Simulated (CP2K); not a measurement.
# HNO3 (nitric acid) at revPBE-D3(BJ)/TZV2P-MOLOPT-PBE-GTH (core potential)

What is the energy change on altering one bond length of HNO3 (nitric acid) at revPBE-D3(BJ)/TZV2P-MOLOPT-PBE-GTH (core potential)? 

The results are computed with CP2K 2026.2.

1 further run of the same task is left out (set aside as unsound or not needed).

## 1. The system as given

HNO3: 5 atoms, total charge 0, spin state singlet. As SMILES, `O=[N+]([O-])O`. The shape is that of a PBE0-D4/def2-TZVP optimisation. This is one conformer, not always the lowest.

Bond lengths: O1–N2 1.186 Å, N2–O3 1.201 Å, N2–O4 1.385 Å, O4–H5 0.970 Å. Angles: O1–N2–O3 130.2°, O1–N2–O4 114.2°, O3–N2–O4 115.7°, N2–O4–H5 103.1°.

## 2. A single-point energy at revPBE-D3(BJ)/TZV2P-MOLOPT-PBE-GTH (core potential)

File molecule.xyz:

```xyz
5

O      1.317870    -0.315800     0.746500
N      0.253090    -0.279730     0.226190
O     -0.596440    -1.123960     0.141450
O     -0.044080     0.932950    -0.373960
H     -0.930440     0.786540    -0.740170
```

File run.inp:

```
&global
  project run
  run_type ENERGY
  print_level MEDIUM
&end
&force_eval
  method QS
  &dft
    basis_set_file_name BASIS_MOLOPT_UZH
    potential_file_name POTENTIAL_UZH
    &qs
      method GPW
      eps_default 1.0E-10
    &end
    &mgrid
      cutoff 400
      rel_cutoff 50
      ngrids 4
    &end
    &poisson
      periodic NONE
      poisson_solver MULTIPOLE
    &end
    &scf
      scf_guess ATOMIC
      eps_scf 1.0E-06
      max_scf 30
      &ot
        minimizer DIIS
        preconditioner FULL_ALL
      &end
      &outer_scf
        eps_scf 1.0E-06
        max_scf 5
      &end
    &end
    # exchange and correlation
    &xc
      &xc_functional
        &pbe
          parametrization REVPBE
        &end
      &end
      &vdw_potential
        potential_type PAIR_POTENTIAL
        &pair_potential
          type DFTD3(BJ)
          parameter_file_name dftd3.dat
          reference_functional revPBE
          r_cutoff 15
        &end
      &end
    &end
    &print
      &moments
        periodic F
        reference COM
        max_moment 1
      &end
      &mo_cubes
        nlumo 3
        nhomo -1
        write_cube F
      &end
      &hirshfeld OFF
      &end
    &end
  &end
  &subsys
    # vacuum box
    &cell
      abc 9.2 9.1 8.5
      periodic NONE
    &end
    &topology
      coord_file_name molecule.xyz
      coord_file_format XYZ
      &center_coordinates
      &end
    &end
    &kind O
      basis_set TZV2P-MOLOPT-PBE-GTH-q6
      potential GTH-PBE-q6
    &end
    &kind N
      basis_set TZV2P-MOLOPT-PBE-GTH-q5
      potential GTH-PBE-q5
    &end
    &kind H
      basis_set TZV2P-MOLOPT-PBE-GTH-q1
      potential GTH-PBE-q1
    &end
  &end
&end
```

Command:

```bash
$ OMP_NUM_THREADS=1 cp2k.psmp run.inp > run.out
```

What it wrote:

```text
CP2K| version string:                                       CP2K version 2026.2
[...]
 GLOBAL| Method name                                                        CP2K
[...]
 GLOBAL| Run type                                                         ENERGY
[...]
 DFT| Spin restricted Kohn-Sham (RKS) calculation                            RKS
 DFT| Multiplicity                                                             1
[...]
 DFT| Charge                                                                   0
[...]
 FUNCTIONAL| PBE:
[...]
 QS| Method:                                                                 GPW
[...]
 QS| Density cutoff [a.u.]:                                                200.0
[...]
 QS| Relative density cutoff [a.u.]:                                        25.0
[...]
                             - Atoms:                                          5
[...]
                             - Spherical basis functions:                    130
[...]
 Number of electrons:                                                         24
[...]
     1 OT DIIS     0.15E+00    0.7     0.14104195       -55.7020552605 -5.57E+01
[...]
     5 OT DIIS     0.15E+00    0.8     0.00000030       -58.5612308865 -7.02E-11
  *** SCF run converged in     5 steps ***
[...]
  Overlap energy of the core charge distribution:               0.00000007003058
  Self energy of the core charge distribution:               -150.87881712122552
  Core Hamiltonian energy:                                     43.43816725673963
  Hartree energy:                                              62.29751201448722
  Exchange-correlation energy:                                -13.41231600537068
  Dispersion energy:                                           -0.00577710112112
  Total energy:                                               -58.56123088645989
[...]
                     Mulliken Population Analysis
 #  Atom  Element  Kind  Atomic population                           Net charge
       1     O        1          6.617918                             -0.617918
       2     N        2          3.435440                              1.564560
       3     O        1          6.655605                             -0.655605
       4     O        1          6.415761                             -0.415761
       5     H        3          0.875276                              0.124724
 # Total charge                             24.000000                  0.000000
[...]
  Dipole moment [Debye]
    X= -0.1622965E+01 Y=  0.1051617E+01 Z= -0.1172073E+01  Total=      2.2613421
[...]
 WARNING : did not converge in ot_eigensolver
 number of iterations          299  exceeded maximum
 current gradient / target gradient   3.8154455342485259E-004  /    1.0000000000000001E-005
[...]
 HOMO - LUMO gap [eV] :    4.645747
 ENERGY| Total FORCE_EVAL ( QS ) energy [hartree]            -58.561230886459889
[...]
```

It took 29 s on 1 thread of Arm Neoverse V2, shared host; peak memory 0.67 GiB.

## 3. The distorted shape at the same level

File molecule.inp:

```
&FORCE_EVAL
    METHOD Quickstep
    &DFT
        BASIS_SET_FILE_NAME BASIS_MOLOPT_UZH
        POTENTIAL_FILE_NAME POTENTIAL_UZH
        CHARGE 0
        MULTIPLICITY 1
        ! Quickstep
        &QS
            METHOD GPW
            EPS_DEFAULT 1.0E-10
        &END
        ! real-space grids
        &MGRID
            CUTOFF 400
            REL_CUTOFF 50
            NGRIDS 4
        &END
        ! cluster boundary conditions
        &POISSON
            PERIODIC NONE
            POISSON_SOLVER MULTIPOLE
        &END
        &SCF
            SCF_GUESS ATOMIC
            EPS_SCF 1.0E-06
            MAX_SCF 150
            ADDED_MOS 10
            &DIAGONALIZATION
                ALGORITHM STANDARD
            &END
            &MIXING
                METHOD PULAY_MIXING
                ALPHA 0.4
                NBUFFER 4
            &END
        &END
        ! exchange and correlation
        &XC
            &XC_FUNCTIONAL
                &PBE
                    PARAMETRIZATION REVPBE
                &END
            &END
            &VDW_POTENTIAL
                POTENTIAL_TYPE PAIR_POTENTIAL
                &PAIR_POTENTIAL
                    TYPE DFTD3(BJ)
                    PARAMETER_FILE_NAME dftd3.dat
                    REFERENCE_FUNCTIONAL revPBE
                    R_CUTOFF 15
                &END
            &END
        &END
        &PRINT
            &MOMENTS
                PERIODIC F
                REFERENCE COM
                MAX_MOMENT 1
            &END
            &MO ON
                ENERGIES T
                OCCUPATION_NUMBERS T
                NDIGITS 6
                &EACH
                    QS_SCF 0
                &END
                ADD_LAST NUMERIC
            &END
            &HIRSHFELD OFF
            &END
        &END
    &END
    &SUBSYS
        ! box in angstrom
        &CELL
            ABC [angstrom] 9.6 9.7 8.5
            PERIODIC NONE
        &END
        &COORD
            O      1.997491     0.359581     0.814292
            N      0.932711     0.395651     0.293982
            O     -0.596440    -1.123960     0.141450
            O      0.635541     1.608331    -0.306168
            H     -0.250819     1.461921    -0.672378
        &END
        &TOPOLOGY
            &CENTER_COORDINATES
            &END
        &END
        &KIND O
            BASIS_SET TZV2P-MOLOPT-PBE-GTH-q6
            POTENTIAL GTH-PBE-q6
        &END
        &KIND N
            BASIS_SET TZV2P-MOLOPT-PBE-GTH-q5
            POTENTIAL GTH-PBE-q5
        &END
        &KIND H
            BASIS_SET TZV2P-MOLOPT-PBE-GTH-q1
            POTENTIAL GTH-PBE-q1
        &END
    &END
&END

&GLOBAL
    PROJECT_NAME molecule
    RUN_TYPE ENERGY
    PRINT_LEVEL MEDIUM
&END
```

Command:

```bash
$ OMP_NUM_THREADS=1 cp2k.psmp -i molecule.inp > molecule.out 2>&1
```

What it wrote:

```text
CP2K| version string:                                       CP2K version 2026.2
[...]
 GLOBAL| Method name                                                        CP2K
[...]
 GLOBAL| Run type                                                         ENERGY
[...]
 DFT| Spin restricted Kohn-Sham (RKS) calculation                            RKS
 DFT| Multiplicity                                                             1
[...]
 DFT| Charge                                                                   0
[...]
 FUNCTIONAL| PBE:
[...]
 QS| Method:                                                                 GPW
[...]
 QS| Density cutoff [a.u.]:                                                200.0
[...]
 QS| Relative density cutoff [a.u.]:                                        25.0
[...]
                             - Atoms:                                          5
[...]
                             - Spherical basis functions:                    130
[...]
 Number of electrons:                                                         24
[...]
     1 NoMix/Diag. 0.40E+00    0.7     0.79115851       -58.4002226306 -5.84E+01
[...]
    93 Pulay/Diag. 0.40E+00    0.8     0.00000058       -58.4048857567  2.15E-07
  *** SCF run converged in    93 steps ***
[...]
  Overlap energy of the core charge distribution:               0.00000005170271
  Self energy of the core charge distribution:               -150.87881712122552
  Core Hamiltonian energy:                                     42.50243585830046
  Hartree energy:                                              63.07935763887141
  Exchange-correlation energy:                                -13.10231963397996
  Dispersion energy:                                           -0.00554255032563
  Total energy:                                               -58.40488575665653
[...]
                     Mulliken Population Analysis
 #  Atom  Element  Kind  Atomic population                           Net charge
       1     O        1          6.359850                             -0.359850
       2     N        2          4.184391                              0.815609
       3     O        1          6.370214                             -0.370214
       4     O        1          6.237236                             -0.237236
       5     H        3          0.848309                              0.151691
 # Total charge                             24.000000                 -0.000000
[...]
  Dipole moment [Debye]
    X=  0.4295309E+00 Y=  0.2998187E+01 Z= -0.9340942E+00  Total=      3.1695669
 ENERGY| Total FORCE_EVAL ( QS ) energy [hartree]            -58.404885756656533
[...]
```

It took 77 s on 1 thread of Arm Neoverse V2, shared host; peak memory 0.92 GiB.

## 4. Summary of results

At revPBE-D3(BJ)/TZV2P-MOLOPT-PBE-GTH (core potential):

| quantity | value |
| --- | --- |
| first shape: total energy | -58.56123 Eh |
| first shape: dipole moment | 2.26 D |
| first shape: HOMO energy | -7.58 eV |
| first shape: LUMO energy | -2.94 eV |
| first shape: HOMO–LUMO gap | 4.65 eV |
| first shape: dispersion energy | -15.17 kJ/mol |
| distorted shape: total energy | -58.40489 Eh |
| distorted shape: dipole moment | 3.17 D |
| distorted shape: HOMO energy | -6.21 eV |
| distorted shape: LUMO energy | -5.98 eV |
| distorted shape: HOMO–LUMO gap | 0.22 eV |
| distorted shape: dispersion energy | -14.55 kJ/mol |
| energy change with the N2–O3 bond stretched from 1.201 to 2.161 Å | 4.254 eV |

One bond (distorted shape) is far stretched, which a spin-restricted single reference describes badly; a broken-symmetry solution may lie lower. With the N2–O3 bond stretched from 1.201 to 2.161 Å the energy rises by 4.25 eV (410 kJ/mol). The first shape isn't relaxed at this level, so the change isn't measured from a minimum. A restricted reference can't describe the breaking bond well at this length.
